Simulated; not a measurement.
# HGeP⁺, doublet in cc-pVDZ: errors against UCCSDTQ

Geometry: that of the HGeP, singlet, kept fixed.

```xyz
3

Ge    0.0000    0.0000    0.1578
P     0.0000    0.0000   -1.8373
H     0.0000    0.0000    1.6795
```

Basis cc-pVDZ. Correlated methods freeze the noble-gas cores and the filled d shells of p-block atoms, which leaves 9 electrons in 31 orbitals. R marks a restricted (for open shells ROHF) determinant, U an unrestricted one. Active spaces: valence = (9e, 9o) chosen from the atoms' valence shells. No spin–orbit coupling is included, and no scalar relativity.

Full CI isn't at hand for all of this; UCCSDTQ serves as the reference, and is uncertain by about the last step of the cluster series. The frozen core follows each run's orbitals, which can shift R against U totals by a few meV for light atoms and by up to 0.1 eV past Ca.

Unrestricted rows (U) aren't spin-pure: their determinants' ⟨S²⟩ exceeds S(S+1) by up to 0.24, so they mix in states of higher spin.

```
UHF ⟨S²⟩                          : 0.988
T1 diagnostic (RCCSD)             : 0.0235
largest doubles amplitude (RCCSD) : 0.128
T1 diagnostic (UCCSD)             : 0.0628
```

```json
{"level": "UHF", "E − E(RHF) (eV)": "-0.1243"}
{"level": "UMP2", "E − E(RHF) (eV)": "-4.2185"}
{"level": "UCCSD", "E − E(RHF) (eV)": "-5.2602"}
{"level": "UCCSD(T)", "E − E(RHF) (eV)": "-5.4965"}
```

(1) Estimate how far UCCSDTQ in cc-pVDZ lies from UCCSD(T). The table doesn't fix it; the size of (T) and the diagnostics are the guide.

(1) UCCSDTQ in cc-pVDZ lies 6.8 kJ/mol below UCCSD(T), which is 30 % of the (T) step (-22.8 kJ/mol). T1 is raised, a doubles amplitude is large, the determinant isn't spin-pure, and the rest is a large part of (T). The miss exceeds 1 kcal/mol.

The other levels:

```
    level  E − E(UCCSDTQ) (kJ/mol)  share of correlation (%)  wall time
   UCCSDT                      2.0                     99.63          –
UCCSDT(Q)                     -0.2                    100.03       26 s
```

The correlation energy at UCCSDTQ, counted from RHF, is -5.567 eV. That run took 33 s on 2 threads of AMD EPYC 7R13 with a shared H100 80 GB, shared host.

Run but not shown, since their state or frozen core can't be matched to the reference's or they repeat it: RHF, RMP2, RCCSD, RCCSD(T), BCCD(T), RCCSDT, RCCSDT(Q), RCCSDTQ, CASSCF (valence space), NEVPT2 (valence space), MRCISD (valence space), MRCISD+Q (valence space).

Times hold each run's SCF and search for its determinant on a shared host, so for small cases they say little of a method's own cost; they ran on 1 thread of AMD EPYC 7R13.

Natural occupations of CASSCF (valence space) about the gap: 1.987 1.970 1.943 1.922 0.987 0.083 0.054 0.039 0.016; effectively unpaired electrons, Σ n²(2−n)², 1.08.
